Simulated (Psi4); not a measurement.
**SVWN5/cc-pVTZ run of SiHCl (SMILES [SiH]Cl)**

Aim: the vertical singlet–triplet gap of SiHCl at SVWN5/cc-pVTZ, from 2 runs. 

The results are computed with Psi4 1.11.

5 further runs of the same task are left out: 3 that didn't finish, 2 set aside as unsound or not needed.

## 1. The system as given

SiHCl: 3 atoms, total charge 0, spin state singlet. As SMILES, `[SiH]Cl`. The shape is that of a PBE0-D4/def2-TZVP optimisation.

Bond lengths: Si1–Cl2 2.077 Å, Si1–H3 1.529 Å. Angles: Cl2–Si1–H3 94.7°.

## 2. A single-point energy at SVWN5/cc-pVTZ

File input.dat:

```
memory 2.2 GB

molecule {
  0 1
  Si
  Cl 1 R2
  H 1 R3 2 A3

  R2 = 2.077189
  R3 = 1.52916
  A3 = 94.70332
  symmetry c1
  no_reorient
  no_com
}

set {
  basis                cc-pVTZ
  puream               true
  e_convergence        1e-09
  d_convergence        1e-08
  scf_type             pk
  dft_radial_points    99
  dft_spherical_points 590
}

energy('scf', dft_functional={"name": "SVWN5", "x_functionals": {"LDA_X": {}}, "c_functionals": {"LDA_C_VWN": {}}})
```

The run is started by

```console
$ psi4 input.dat output.dat -n 1
```

output.dat:

```text
[...]
  Running in c1 symmetry.
[...]
  Nuclear repulsion =   68.835528784326954
[...]
  Multiplicity = 1
[...]
  Nalpha       = 16
  Nbeta        = 16
[...]
    Number of basis functions: 82
[...]
   @RKS iter   1:  -747.60464473365948   -1.77629e-01   4.45185e-03 ADIIS/DIIS
[...]
   @RKS iter  11:  -747.66651575913011   -1.93268e-12   2.97462e-09 DIIS
[...]
    Orbital Energies [Eh]
    ---------------------
    Doubly Occupied:
       1A   -100.347276     2A    -65.194691     3A     -9.154536
       4A     -7.011224     5A     -7.008822     6A     -7.004925
       7A     -5.073064     8A     -3.520028     9A     -3.514403
      10A     -3.508338    11A     -0.763321    12A     -0.468219
      13A     -0.347496    14A     -0.322654    15A     -0.309176
      16A     -0.218933
[...]
  @RKS Final Energy:  -747.66651575913011
   => Energetics <=
    Nuclear Repulsion Energy =             68.8355287843269537
    One-Electron Energy =               -1173.7454831217803530
    Two-Electron Energy =                 404.0008049907540908
    DFT Exchange-Correlation Energy =     -46.7573664124307768
    Empirical Dispersion Energy =           0.0000000000000000
    VV10 Nonlocal Energy =                  0.0000000000000000
    Total Energy =                       -747.6665157591301067
[...]
 Multipole Moments:
 ------------------------------------------------------------------------------------
     Multipole            Electronic (a.u.)      Nuclear  (a.u.)        Total (a.u.)
 ------------------------------------------------------------------------------------
 L = 1.  Multiply by 2.5417464519 to convert [e a0] to [Debye]
 Dipole X            :          1.3253756           -1.4276608           -0.1022851
 Dipole Y            :         -1.7373328            2.0687757            0.3314428
 Dipole Z            :         -0.0000000            0.0000000           -0.0000000
 Magnitude           :                                                    0.3468668
[...]
```

Wall time 20 s (1 thread of Intel Xeon at 2.50GHz (Skylake/Cascade Lake), shared host); peak memory 0.59 GiB.

## 3. The triplet: energy and forces at USVWN5/cc-pVTZ

File input.inp:

```
memory 2200 mb

molecule {
  0 3
  Si
  Cl 1 2.077189
  H 1 1.52916 2 94.70332
  units angstrom
  symmetry c1
}

set globals {
  basis cc-pVTZ
  reference uks
  puream true
  e_convergence 1e-09
  d_convergence 1e-08
  scf_type pk
  dft_radial_points 99
  dft_spherical_points 590
  maxiter 100
}

result, w = gradient("scf", dft_functional={"name": "SVWN5", "x_functionals": {"LDA_X": {}}, "c_functionals": {"LDA_C_VWN": {}}}, return_wfn=True)
oeprop(w, "DIPOLE", "MULLIKEN_CHARGES", "MAYER_INDICES", title="SCF")
```

The run is started by

```console
$ psi4 input.inp input.out -n 1
```

input.out, cut to the lines that bear on the results:

```text
[...]
  Running in c1 symmetry.
[...]
  Nuclear repulsion =   68.835528784326954
[...]
  Multiplicity = 3
[...]
  Nalpha       = 17
  Nbeta        = 15
[...]
    Number of basis functions: 82
[...]
   @UKS iter   1:  -747.54160326655142   -1.14587e-01   4.46006e-03 DIIS/ADIIS
[...]
   @UKS iter  12:  -747.60764423280170   -6.36646e-12   8.51480e-09 DIIS
[...]
   @S^2 Observed:                2.001729464E+00
[...]
  @UKS Final Energy:  -747.60764423280170
   => Energetics <=
    Nuclear Repulsion Energy =             68.8355287843269537
    One-Electron Energy =               -1173.5760479256568942
    Two-Electron Energy =                 403.8835075647177746
    DFT Exchange-Correlation Energy =     -46.7506326561895236
    Empirical Dispersion Energy =           0.0000000000000000
    VV10 Nonlocal Energy =                  0.0000000000000000
    Total Energy =                       -747.6076442328017038
[...]
  -Total Gradient:
     Atom            X                  Y                   Z
    ------   -----------------  -----------------  -----------------
       1        0.012946182252     0.013144542667    -0.000000000000
       2       -0.008661329172    -0.001692251662     0.000000000000
       3       -0.004284609862    -0.011452960037    -0.000000000000
[...]
 Multipole Moments:
 ------------------------------------------------------------------------------------
     Multipole            Electronic (a.u.)      Nuclear  (a.u.)        Total (a.u.)
 ------------------------------------------------------------------------------------
 L = 1.  Multiply by 2.5417464519 to convert [e a0] to [Debye]
 Dipole X            :          1.4091835           -1.4276608           -0.0184772
 Dipole Y            :         -1.6541414            2.0687757            0.4146342
 Dipole Z            :         -0.0000000            0.0000000           -0.0000000
 Magnitude           :                                                    0.4150457
[...]
  Mulliken Charges: (a.u.)
   Center  Symbol    Alpha    Beta     Spin     Total
       1    SI     7.78468  6.16319  1.62149  0.05213
       2    CL     8.66114  8.46779  0.19335 -0.12893
       3     H     0.55418  0.36903  0.18515  0.07680
   Total alpha = 17.00000, Total beta = 15.00000, Total charge = -0.00000
  Mayer Bond Indices:
  Total Bond Index:
  Irrep: 1 Size: 3 x 3
[...]
```

Wall time 65 s (1 thread of Intel Xeon at 2.50GHz (Skylake/Cascade Lake), shared host); peak memory 0.59 GiB.

## 4. Results

At SVWN5/cc-pVTZ:

```
                                        quantity          value
                           singlet: total energy  -747.66652 Eh
                          singlet: dipole moment         0.88 D
                            singlet: HOMO energy       -5.96 eV
                            singlet: LUMO energy       -4.00 eV
                          singlet: HOMO–LUMO gap        1.96 eV
                           triplet: total energy  -747.60764 Eh
                          triplet: dipole moment         1.05 D
     triplet: HOMO energy (highest over α and β)       -4.42 eV
                                   triplet: ⟨S²⟩          2.002
               triplet: largest force on an atom     0.949 eV/Å
vertical energy of the triplet above the singlet       1.602 eV
```

What this shows: At this shape the triplet lies 1.60 eV (37 kcal/mol) above the singlet.
